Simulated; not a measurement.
**GeSe (Pnma, No. 62): cohesive energy by level of theory**

No measured value is used here.

| level (code) | value (eV/atom) | cell (Å³/atom) |
|---|---|---|
| LDA | ___ | 21.37 |
| PBE | 3.40 | 24.60 |
| PBEsol | 3.81 | 22.02 |
| PBE-D3(BJ) | 3.76 | 23.52 |

### Question
Complete the blanks.

### Answer

- LDA, value (eV/atom): 4.28

Free atoms are spin-polarised, in the lowest state found; at levels without +SOC their spin–orbit coupling is left out.  LDA: LDA has no dispersion term either, though it tends to give short spacings of layers, chains or molecules. PBE: for a layered or molecular solid the relaxed cell lies over 5 % above the published volume, where the minimum can be shallow. PBE, PBEsol: the cell comes from a level without a dispersion term, which matters for the spacing of layers, chains or molecules. PBE-D3(BJ): the run warned that a distance lies near a switch of the dispersion term, which can move the cell. Each level is taken at its own relaxed cell. The program's density-functional and Hartree–Fock values are scalar-relativistic unless marked +SOC, with PAW data made under PBE.
